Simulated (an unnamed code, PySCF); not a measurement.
Molecule: sum formula BClF, net charge 0, doublet state. It need not be the lowest isomer of its formula. 
Structure (B3LYP-D3(BJ)/def2-TZVP (unnamed code) minimum search):
```
B
F 1 1.3038
Cl 1 1.7458 2 122.88
```
Charge 0, spin multiplicity 2.


Property: enthalpy of formation at 298 K (from the atomisation energy, B3LYP-D3(BJ)/def2-TZVP harmonic zero-point and thermal terms from the unnamed code, and the atoms' enthalpies of formation in the G2/97 table, which holds older values for B and Si; no spin-orbit terms, and no core term in the frozen-core levels), in kJ/mol. Cores are frozen in the correlated levels unless marked. Open shells are spin-unrestricted. Spin-orbit coupling is left out. Non-relativistic. The coupled-cluster limit lacks core correlation, which all-electron functionals hold. CBS(X,Y): correlation extrapolated as X^-3; Hartree-Fock from the larger set.

| level | program | enthalpy of formation at 298 K (kJ/mol) |
|---|---|---|
| HF/STO-3G | unnamed code | -96.0 |
| HF-D3(BJ)/def2-TZVPD | PySCF + dftd3 | -58.8 |

Predict the CCSD(T)/CBS(cc-pV(T+d)Z,cc-pV(Q+d)Z) result (unnamed code).

-256.3 kJ/mol, so HF-D3(BJ)/def2-TZVPD differs from it by 197.5 kJ/mol.
